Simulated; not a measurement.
The input, for the program:

```yaml
crystal:
  periodic: [false, false, false]
  atoms:
    - {symbol: Si, position_ang: [0.000000, 0.000000, 0.000000]}
    - {symbol: As, position_ang: [0.000000, 0.000000, 1.858000]}
basis:
  gaussian: {orbitals: cc-pVDZ}
total_charge: 1
magnetization: {spin_polarized: true, initial_magnetization: 0}
correlation: {method: mp2, electrons: outside_noble_gas}
scf: {lower_state_search: off}
output: {forces: true}
```

```sh
$ dft run in.yaml --threads 1 --pin off --events-out ev --progress --plain --max-ram 2393MiB
```

**Question.** Roughly how long does this take on 1 thread of Arm Neoverse V2, shared host, and how much host memory?

**Answer.** 2.1 s wall and 0.11 GiB.

```
these checks for a lower state are left out or cut short: starts, cluster_reference, orbital_swaps, neighbouring_geometries, increment
514 factors; integrals over basis functions are off by at most 1.1e-3 eV
mean field evaluation 1: about -68643.2135 eV, gradient 1.2e1 eV
mean field evaluation 2: about -68643.2223 eV, gradient 1.2e1 eV
mean field evaluation 4: about -68644.4485 eV, gradient 1.1e0 eV
mean field evaluation 8: about -68644.4614 eV, gradient 3.5e-3 eV
mean field evaluation 16: about -68644.5870 eV, gradient 9.4e-1 eV
mean field evaluation 32: about -68645.8566 eV, gradient 1.9e-6 eV
mean field -68645.85658789 eV, -2522.6886997723 hartree, gradient 1.7e-6 eV, S^2 1.054886; 3 other end points of the search recorded, 0 dependent functions left out
19 core orbitals not correlated: weight in the atoms' cores, before any rotation towards them, 0.999 or more for the frozen orbitals, at most 0.001 for the correlated occupied ones
reference -68645.85658789 eV, -2522.6886997723 hartree; 4, 4 occupied and 22, 22 virtual orbitals, 514 factors
second order -3.44642773 eV of doubles, -0.00000000 eV of singles
the calculation of the forces begins
Total energy: -68649.30301563 eV, -2522.8153536555 hartree
Atom 0 at     0.000000     0.000000     0.000000 Å, force    -0.000000    -0.000000   -12.483352 eV/Å
Atom 1 at     0.000000     0.000000     1.858000 Å, force     0.000000     0.000000    12.483352 eV/Å
Dipole moment:    -0.000000    -0.000000    -0.561823 e Å
Checks for a lower state left out: starts, cluster_reference, orbital_swaps, neighbouring_geometries, increment
```

Forces (eV/Å):
```
Si    0.000   0.000 -12.483
As    0.000   0.000  12.483
```
